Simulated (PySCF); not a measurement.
Simulated outer-valence photoelectron spectrum of `C#C/C=C(/F)Cl`. Theory: EOM-IP-CCSD/aug-cc-pVDZ in PySCF, restricted Hartree–Fock reference, 10 core orbitals frozen, non-relativistic, gas phase, PBE0-D3(BJ)/def2-SVP geometry.

Each root has a Gaussian of 0.8 eV full width with its one-hole share as area; cross sections and vibrations are left out, and the highest printed point is 100.

```json
{"ionisation energy (eV)": "8.2", "intensity": "0"}
{"ionisation energy (eV)": "8.4", "intensity": "1"}
{"ionisation energy (eV)": "8.6", "intensity": "4"}
{"ionisation energy (eV)": "8.8", "intensity": "14"}
{"ionisation energy (eV)": "9.0", "intensity": "31"}
{"ionisation energy (eV)": "9.2", "intensity": "50"}
{"ionisation energy (eV)": "9.4", "intensity": "58"}
{"ionisation energy (eV)": "9.6", "intensity": "47"}
{"ionisation energy (eV)": "9.8", "intensity": "27"}
{"ionisation energy (eV)": "10.0", "intensity": "12"}
{"ionisation energy (eV)": "10.2", "intensity": "8"}
{"ionisation energy (eV)": "10.4", "intensity": "16"}
{"ionisation energy (eV)": "10.6", "intensity": "34"}
{"ionisation energy (eV)": "10.8", "intensity": "52"}
{"ionisation energy (eV)": "11.0", "intensity": "58"}
{"ionisation energy (eV)": "11.2", "intensity": "47"}
{"ionisation energy (eV)": "11.4", "intensity": "36"}
{"ionisation energy (eV)": "11.6", "intensity": "40"}
{"ionisation energy (eV)": "11.8", "intensity": "63"}
{"ionisation energy (eV)": "12.0", "intensity": "89"}
{"ionisation energy (eV)": "12.2", "intensity": "100"}
{"ionisation energy (eV)": "12.4", "intensity": "89"}
{"ionisation energy (eV)": "12.6", "intensity": "64"}
{"ionisation energy (eV)": "12.8", "intensity": "45"}
{"ionisation energy (eV)": "13.0", "intensity": "45"}
{"ionisation energy (eV)": "13.2", "intensity": "54"}
{"ionisation energy (eV)": "13.4", "intensity": "56"}
{"ionisation energy (eV)": "13.6", "intensity": "44"}
{"ionisation energy (eV)": "13.8", "intensity": "30"}
{"ionisation energy (eV)": "14.0", "intensity": "29"}
{"ionisation energy (eV)": "14.2", "intensity": "42"}
{"ionisation energy (eV)": "14.4", "intensity": "56"}
{"ionisation energy (eV)": "14.6", "intensity": "54"}
{"ionisation energy (eV)": "14.8", "intensity": "39"}
{"ionisation energy (eV)": "15.0", "intensity": "25"}
{"ionisation energy (eV)": "15.2", "intensity": "25"}
{"ionisation energy (eV)": "15.4", "intensity": "39"}
{"ionisation energy (eV)": "15.6", "intensity": "54"}
{"ionisation energy (eV)": "15.8", "intensity": "55"}
{"ionisation energy (eV)": "16.0", "intensity": "40"}
{"ionisation energy (eV)": "16.2", "intensity": "20"}
{"ionisation energy (eV)": "16.4", "intensity": "8"}
{"ionisation energy (eV)": "16.6", "intensity": "5"}
{"ionisation energy (eV)": "16.8", "intensity": "11"}
{"ionisation energy (eV)": "17.0", "intensity": "27"}
{"ionisation energy (eV)": "17.2", "intensity": "46"}
{"ionisation energy (eV)": "17.4", "intensity": "56"}
{"ionisation energy (eV)": "17.6", "intensity": "48"}
{"ionisation energy (eV)": "17.8", "intensity": "29"}
{"ionisation energy (eV)": "18.0", "intensity": "13"}
{"ionisation energy (eV)": "18.2", "intensity": "4"}
{"ionisation energy (eV)": "18.4", "intensity": "1"}
{"ionisation energy (eV)": "18.6", "intensity": "0"}
```

Where are the maxima, and how many lines lie under the curve?

7 maxima, at 9.4, 11.0, 12.2, 13.3, 14.5, 15.7 and 17.4 eV, from 8 lines. At this width some lines have no maximum of their own.

List the lines with their holes.

```json
{"E (eV)": "9.38", "leading hole (HF orbital)": "HOMO", "area": "0.96", "Koopmans (eV)": "9.48"}
{"E (eV)": "10.95", "leading hole (HF orbital)": "HOMO-1", "area": "0.96", "Koopmans (eV)": "11.11"}
{"E (eV)": "12.02", "leading hole (HF orbital)": "HOMO-2", "area": "0.94", "Koopmans (eV)": "12.60"}
{"E (eV)": "12.37", "leading hole (HF orbital)": "HOMO-3", "area": "0.95", "Koopmans (eV)": "13.42"}
{"E (eV)": "13.34", "leading hole (HF orbital)": "HOMO-4", "area": "0.94", "Koopmans (eV)": "14.59"}
{"E (eV)": "14.49", "leading hole (HF orbital)": "HOMO-5", "area": "0.95", "Koopmans (eV)": "16.09"}
{"E (eV)": "15.71", "leading hole (HF orbital)": "HOMO-6", "area": "0.94", "Koopmans (eV)": "17.77"}
{"E (eV)": "17.41", "leading hole (HF orbital)": "HOMO-7", "area": "0.93", "Koopmans (eV)": "19.45"}
```

The widest gap, 1.70 eV, lies between 15.71 and 17.41 eV. Only orbitals with −ε under 21 eV, eight at most, were ionised, so the high end of the curve may lack lines.

Cost: the PySCF run behind this (8 atoms in its input) took 6.2 min on one thread of Arm Neoverse V2, with a peak memory of 2.9 GiB. The host was shared with other jobs, which can slow a run.
